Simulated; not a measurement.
Reaction: SiH3Cl (chlorosilane, SMILES Cl[SiH3]) → SiH3 (SMILES [SiH3], doublet) + Cl (doublet) (the Cl-Si bond breaks)
Each species at its own B3LYP-D3(BJ)/def2-TZVP minimum.

Total energies in hartree. UHF or UKS for unpaired electrons; spin-orbit terms are left out. Correlated methods leave the cores frozen. No relativity.

```csv
species,HF/cc-pV(T+d)Z,CCSD(T)/cc-pV(T+d)Z,HF/cc-pV(Q+d)Z,CCSD(T)/cc-pV(Q+d)Z,CCSDT(Q)/cc-pV(T+d)Z
1: SiH3Cl (SMILES [SiH3]Cl),-750.26227,-750.63263,-750.26984,-750.66917,-750.63416
"2: SiH3 (SMILES [SiH3], doublet)",-290.64257,-290.78856,-290.64619,-290.79897,-290.78943
3: Cl (doublet),-459.48556,-459.67356,-459.48916,-459.69449,-459.67440
```

Task: Work out the bond dissociation energy (enthalpy at 298 K, B3LYP-D3(BJ) rigid-rotor harmonic-oscillator terms) in kJ/mol: take Hartree-Fock from cc-pV(Q+d)Z, extrapolate the CCSD(T) correlation energy as X^-3 (X = 3, 4), and add CCSDT(Q) - CCSD(T) in cc-pV(T+d)Z. The further terms named in the bracket sum to -0.00308 hartree. 1 hartree = 2625.5 kJ/mol.

Result: 
Species 1: correlation (64·(-0.39933) - 27·(-0.37036))/37 = -0.42047; step -0.00153; E1 = -750.26984 + (-0.42047) + (-0.00153) = -750.69184
Species 2: correlation (64·(-0.15278) - 27·(-0.14599))/37 = -0.15773; step -0.00087; E2 = -290.64619 + (-0.15773) + (-0.00087) = -290.80479
Species 3: correlation (64·(-0.20533) - 27·(-0.18800))/37 = -0.21798; step -0.00084; E3 = -459.48916 + (-0.21798) + (-0.00084) = -459.70798
-1·E1 +1·E2 +1·E3 -0.00308 = 0.17599 hartree = 462.1 kJ/mol.
